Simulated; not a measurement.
Relaxation of C₃H₆S (10 atoms, charge 0, multiplicity 1), to a largest force component of 0.015 eV/Å in at most 40 steps.

Level of theory: RKS B3LYP/def2-SVP.

```xyz
10
Properties=species:S:1:pos:R:3
C -0.520 0.980 0.056
C -0.220 -0.405 0.424
C 0.925 -0.879 -0.409
S 0.900 -2.133 -1.487
H -0.866 1.081 -1.025
H -1.396 1.407 0.658
H 0.314 1.696 0.190
H -1.050 -1.034 0.290
H 0.084 -0.420 1.521
H 1.912 -0.344 -0.214
```

**Question.** Where does it end, and by what steps?

**Answer.** It converged. After 6 steps the energy has fallen by 0.272 eV; S4 moved furthest, 0.10 Å.

```tsv
step	energy less start (eV)	largest force component (eV/Å)	accepted
0	0.0000	3.098	yes
1	-0.1557	1.482	yes
2	-0.2424	0.741	yes
3	-0.2623	0.469	yes
4	-0.2696	0.233	yes
5	-0.2699	0.128	yes
6	-0.2716	0.012	yes
```

```xyz
10
Properties=species:S:1:pos:R:3
C -0.557 1.050 0.051
C -0.204 -0.405 0.404
C 0.954 -0.920 -0.397
S 0.942 -2.183 -1.416
H -0.878 1.133 -0.999
H -1.378 1.413 0.689
H 0.304 1.722 0.195
H -1.072 -1.068 0.265
H 0.084 -0.452 1.472
H 1.887 -0.342 -0.261
```

The run took 32 s on 1 CPU thread of a shared host.
